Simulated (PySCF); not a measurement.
**What each rung costs, and what it gives**

Saddle point of C2H4OS, closed shell (C₂H₄OS ([CH3][C]([O])[SH]) → C₂H₄OS (C=C(O)S); bonds formed: H1–O5; bonds broken: H1–C2), PBE0-D4/def2-TZVP structure:

```
atom    x (Å)    y (Å)    z (Å)
  H1  -1.0808   0.6490  -0.9378
  C2  -0.3454  -0.6130  -0.5931
  C3  -0.0067   0.5103   0.2007
  S4   0.8437   0.6487   1.6963
  O5  -0.5165   1.5743  -0.3013
  H6  -0.4178  -1.6098  -0.1716
  H7   0.1502  -0.5756  -1.5639
  H8   1.3733  -0.5838   1.6705
```

Barriers are electronic and count from the start structure reached by relaxing down the imaginary mode.

Computed with PySCF 2.14 with density fitting (its default auxiliary sets; JK sets also for MP2 and CCSD(T)) (basis: as named in each row); correlated methods freeze the cores. B3LYP uses VWN-RPA correlation. Extrapolation: Hartree–Fock as exp(−7.88 √X), correlation as X^−2.97.

Times are rough, for one single point on 4 threads of a shared host (Intel Xeon).

The estimate by CCSD(T) at an estimated basis limit (MP2 extrapolated from triple and quadruple zeta, plus CCSD(T) − MP2 in triple zeta) is 69.80 kcal/mol.

| method | basis | time (s) | barrier (kcal/mol) | method less estimate |
| --- | --- | --- | --- | --- |
| HF | STO-3G | 2 | 110.69 | 40.88 |
| B3LYP-D4 | 6-31G | 8 | 77.44 | 7.64 |
| MP2 | def2-QZVPP | 8 | 68.02 | -1.79 |
| PBE0-D4 | def2-SVP | 10 | 67.30 | -2.51 |
| PBE-D4 | def2-SVP | 11 | 62.23 | -7.57 |
| SPW92 | def2-TZVPP | 13 | 56.63 | -13.17 |
| PBE0-D4 | def2-TZVPP | 19 | 66.97 | -2.83 |
| B3LYP-D4 | def2-TZVPP | 19 | 69.22 | -0.58 |
| BHLYP-D4 | def2-TZVPP | 19 | 74.82 | 5.02 |
| PBE-D4 | def2-TZVPP | 21 | 62.36 | -7.44 |
| CCSD(T) | def2-SVP | 24 | 73.34 | 3.53 |
| r2SCAN-D4 | def2-TZVPP | 34 | 66.38 | -3.43 |
| wB97M-V | def2-TZVPP | 390 | 68.63 | -1.18 |
| CCSD(T) | def2-TZVPP | 530 | 70.44 | 0.64 |

All methods are single points on the PBE0-D4 structures.

The T1 diagnostic stays at or below 0.019.

Labels in which every atom is bracketed show which atoms are joined, not bond orders.
